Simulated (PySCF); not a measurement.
# One shape, several levels: BH3O− (SMILES [BH2-]O)

Aim: a comparison of 6 runs (UB3LYP/STO-3G, UPBE/STO-3G, UPBE0/STO-3G, USVWN5/STO-3G, UMP2/STO-3G, UCISD/STO-3G) of BH3O−. The job is set up through a Python script.

Program for the calculation: PySCF 2.14.0.

8 further runs of the same task are left out: 8 set aside as unsound or not needed.

**1. The system as given**

BH3O−: 5 atoms, total charge -1, spin state doublet. As SMILES, `[BH2-]O`. The B1–H3 distance was set to 1.521 Å, away from the relaxed value.

Bond lengths: B1–O2 1.527 Å, B1–H4 1.267 Å, O2–H5 0.963 Å. Angles: B1–O2–H5 108.2°, O2–B1–H4 111.8°. A long bond or contact: B1–H3 1.521 Å.

**2. The energy at UB3LYP/STO-3G (run 1)**

File calc.py:

```python
from pyscf import gto, dft

mol = gto.M(
    atom=[
    ('B', (-0.677011, -0.039549, 0.069362)),
    ('O', (0.136659, 1.249321, 0.169262)),
    ('H', (0.033680, -1.207330, 0.735040)),
    ('H', (-0.941821, -0.335479, -1.133618)),
    ('H', (0.974649, 1.111641, -0.283888)),
],
    charge=-1,
    max_memory=1860,
    spin=1,
    basis='sto-3g',
    verbose=4,
)

ks = dft.UKS(mol, xc='b3lyp')
ks.conv_tol = 1e-10
ks.grids.level = 5
ks.kernel()
if not ks.converged:
    ks = ks.newton().run(ks.mo_coeff, ks.mo_occ)

e_tot = ks.e_tot
print('E = %.10f Eh' % e_tot)
```

Run with:

```console
$ OMP_NUM_THREADS=1 python calc.py
```

Standard output:

```text
PySCF version 2.14.0

[INPUT] num. atoms = 5
[INPUT] num. electrons = 17
[INPUT] charge = -1
[INPUT] spin (= nelec alpha-beta = 2S) = 1
[INPUT] symmetry False subgroup None
[INPUT] Mole.unit = angstrom
[INPUT] Symbol           X                Y                Z      unit          X                Y                Z       unit  Magmom
[INPUT]  1 B     -0.677011000000  -0.039549000000   0.069362000000 AA   -1.279365373318  -0.074736778500   0.131075183452 Bohr   0.0
[INPUT]  2 O      0.136659000000   1.249321000000   0.169262000000 AA    0.258248082457   2.360874531668   0.319858823296 Bohr   0.0
[INPUT]  3 H      0.033680000000  -1.207330000000   0.735040000000 AA    0.063645975875  -2.281523041971   1.389024290600 Bohr   0.0
[INPUT]  4 H     -0.941821000000  -0.335479000000  -1.133618000000 AA   -1.779783748364  -0.633963430543  -2.142227549877 Bohr   0.0
[INPUT]  5 H      0.974649000000   1.111641000000  -0.283888000000 AA    1.841819677581   2.100697038838  -0.536470570051 Bohr   0.0

[... 41 lines left out ...]
WARN: HOMO -0.0480905221519913 >= LUMO -0.0480905221519911
[... 42 lines left out ...]
converged SCF energy = -100.275655763168  <S^2> = 0.75169396  2S+1 = 2.0016932
E = -100.2756557632 Eh
```

It took 3.9 s on 1 thread of Intel Xeon 6975P-C (Granite Rapids), shared host; peak memory 0.18 GiB.

**3. The energy at UPBE/STO-3G (run 2)**

File calc.py:

```python
from pyscf import gto, dft

mol = gto.M(
    atom='''
B     -1.279365    -0.074737     0.131075
O      0.258248     2.360875     0.319859
H      0.063646    -2.281523     1.389024
H     -1.779784    -0.633963    -2.142228
H      1.841820     2.100697    -0.536471
''',
    unit='bohr',
    spin=1,
    charge=-1,
    verbose=3,
    max_memory=1860,
    basis='sto-3g',
)

mf = dft.UKS(mol)
mf.xc = 'pbe'
mf.conv_tol = 1e-10
mf.grids.level = 5
mf.kernel()
if not mf.converged:
    mf = mf.newton().run(mf.mo_coeff, mf.mo_occ)

e_tot = mf.e_tot
print(f'total energy: {e_tot:.8f} hartree')
```

Run with:

```console
$ OMP_NUM_THREADS=1 python calc.py
```

Standard output:

```text
converged SCF energy = -100.136869385745  <S^2> = 0.7521249  2S+1 = 2.0021238
total energy: -100.13686939 hartree
```

It took 2.5 s on 1 thread of Intel Xeon 6975P-C (Granite Rapids), shared host; peak memory 0.18 GiB.

Run 3 isn't shown in full; the table further down has it.

**4. A single-point energy at USVWN5/STO-3G (run 4)**

File calc.py:

```python
from pyscf import gto, dft

mol = gto.M(
    atom='''
B       -0.677011      -0.039549       0.069362
O        0.136659       1.249321       0.169262
H        0.033680      -1.207330       0.735040
H       -0.941821      -0.335479      -1.133618
H        0.974649       1.111641      -0.283888
''',
    verbose=3,
    max_memory=1860,
    spin=1,
    basis='sto-3g',
    charge=-1,
)

mf = dft.UKS(mol, xc='svwn')
mf.grids.level = 5
mf.conv_tol = 1e-10
mf.kernel()
if not mf.converged:
    mf = mf.newton().run(mf.mo_coeff, mf.mo_occ)

etot = mf.e_tot
print('E(%s) = %.9f' % ('SVWN5', etot))
```

Run with:

```console
$ OMP_NUM_THREADS=1 python calc.py
```

Standard output:

```text
converged SCF energy = -99.3829996495613  <S^2> = 0.75229292  2S+1 = 2.0022916
E(SVWN5) = -99.382999650
```

Run time: 1.8 s. Hardware: 1 thread of Intel Xeon 6975P-C (Granite Rapids), shared host; peak memory 0.13 GiB.

Run 5 isn't shown in full; the table further down has it.

**5. A single-point energy at UCISD/STO-3G (run 6)**

File input.py:

```python
from pyscf import gto, ci

system = gto.M(
    atom='''
B     -0.677011    -0.039549     0.069362
O      0.136659     1.249321     0.169262
H      0.033680    -1.207330     0.735040
H     -0.941821    -0.335479    -1.133618
H      0.974649     1.111641    -0.283888
''',
    max_memory=1860,
    verbose=3,
    basis='sto-3g',
    spin=1,
    charge=-1,
)

mf = system.UHF()
mf.conv_tol = 1e-10
mf.kernel()
if not mf.converged:
    mf = mf.newton().run(mf.mo_coeff, mf.mo_occ)

cisd = ci.CISD(mf, frozen=2)
cisd.kernel()
e_final = cisd.e_tot
print('E(%s) = %.9f' % ('CISD', e_final))
```

Run with:

```console
$ OMP_NUM_THREADS=1 python input.py
```

Standard output:

```text
converged SCF energy = -99.7001529945705  <S^2> = 0.75740299  2S+1 = 2.0073893
E(UCISD) = -99.79181808653884  E_corr = -0.09166509196837068
E(CISD) = -99.791818087
```

It took 1.1 s on 1 thread of Intel Xeon 6975P-C (Granite Rapids), shared host; peak memory 0.11 GiB.

**6. Overview of the runs**

| run | level | integration grid | frozen core orbitals | energy (Eh) | HOMO energy (eV) | LUMO energy (eV) | ⟨S²⟩ | wall time |
| --- | --- | --- | --- | --- | --- | --- | --- | --- |
| 1 | UB3LYP/STO-3G | 5 | – | -100.275656 | 7.19 | 12.55 | 0.752 | 3.9 s |
| 2 | UPBE/STO-3G | 5 | – | -100.136869 | 8.59 | 11.91 | 0.752 | 2.5 s |
| 3 | UPBE0/STO-3G | 5 | – | -100.160159 | 6.89 | 13.23 | 0.752 | 2.7 s |
| 4 | USVWN5/STO-3G | 5 | – | -99.383000 | 9.00 | 11.54 | 0.752 | 1.8 s |
| 5 | UMP2/STO-3G | – | 2 | -99.768332 | 2.54 | 18.65 | 0.757 | 0.75 s |
| 6 | UCISD/STO-3G | – | 2 | -99.791818 | 2.54 | 18.65 | 0.757 | 1.1 s |

**7. What came out**

| quantity | value |
| --- | --- |
| run 6: total energy | -99.79182 Eh |
| run 6: HOMO energy (Hartree–Fock orbitals) (highest over α and β) | 2.54 eV |
| run 6: LUMO energy (Hartree–Fock orbitals) (lowest over α and β) | 18.65 eV |
| run 6: correlation energy (2 core orbitals frozen) | -91.7 mEh |
| run 6: ⟨S²⟩ of the reference determinant | 0.757 |

Totals of different functionals can't be ranked against each other. In runs 1, 2, 3, 4, 5, 6 the HOMO lies above zero, so the outermost electron may be held by the basis alone. In runs 1, 2, 3, 4, 5, 6 the basis is minimal, so the values are rough. All runs together took 13 s, the longest 3.9 s.
